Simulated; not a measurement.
Species: methylenecyclopropane, C$_{4}$H$_{6}$ (charge 0, singlet). 
Coordinates optimised at B3LYP-D3(BJ)/def2-TZVP:
```
C
C 1 1.3155
H 2 1.0836 1 121.33
H 2 1.0836 3 117.34 1 -180.00
C 1 1.4618 2 148.28 3 -180.00
H 5 1.0841 1 118.81 2 73.51
H 5 1.0841 6 114.33 1 148.44
C 1 1.4618 2 148.28 3 0.00
H 8 1.0841 1 118.81 2 -73.51
H 8 1.0841 9 114.33 1 -148.44
```
Charge 0, spin multiplicity 1.

Total electronic energies in hartree. Valence correlation only, unless marked. No spin-orbit coupling. Non-relativistic. CBS(X,Y): correlation extrapolated as X^-3; Hartree-Fock from the larger set. [CCSD(T)-MP2]/basis is that difference in the basis named.

```
level                                                                 program  energy (Eh)
-------------------------------------------------------------  --------------  -----------
HF/aug-cc-pVDZ                                                        unnamed   -154.90495
HF/cc-pVDZ                                                            unnamed   -154.89967
HF/cc-pwCVTZ                                                          unnamed   -154.94385
RI-HF/aug-cc-pVTZ                                                     unnamed   -154.94368
SVWN5/def2-TZVPD                                                      unnamed   -154.55208
BLYP/def2-TZVPD                                                       unnamed   -155.93889
r2SCAN-D3(BJ)/def2-TZVPD                                      unnamed + dftd3   -155.92061
r2SCAN-D4/def2-TZVPD                                          unnamed + dftd4   -155.92035
B97M-V/def2-TZVPD                                                     unnamed   -156.02371
B3LYP/def2-TZVPD                                                      unnamed   -156.02596
PBE0-D4/def2-TZVPD                                            unnamed + dftd4   -155.82990
BHLYP-D4/def2-TZVPD                                           unnamed + dftd4   -155.92229
CAM-B3LYP/def2-TZVPD                                                  unnamed   -155.92485
LC-wPBE-D3(BJ)/def2-TZVPD                                     unnamed + dftd3   -155.91846
MP2/6-31G                                                             unnamed   -155.17645
SCS-MP2/STO-3G                                                        unnamed   -153.24787
CCSD/cc-pVTZ                                                          unnamed   -155.63280
CCSD(T)/STO-3G                                                        unnamed   -153.29696
CCSD(T)/aug-cc-pVDZ                                                   unnamed   -155.52875
CCSD(T)/cc-pwCVTZ                                                     unnamed   -155.67311
CCSD(T) with core electrons/cc-pwCVTZ                                 unnamed   -155.86741
RI-MP2/CBS(aug-cc-pVTZ,aug-cc-pVQZ)+[CCSD(T)-MP2]/aug-cc-pVDZ         unnamed    -155.7458
RI-MP2/CBS(cc-pVTZ,cc-pVQZ)+[CCSD(T)-MP2]/cc-pVTZ                     unnamed    -155.7437
```

Totals of different functionals don't rank their quality; only differences between species are comparable.
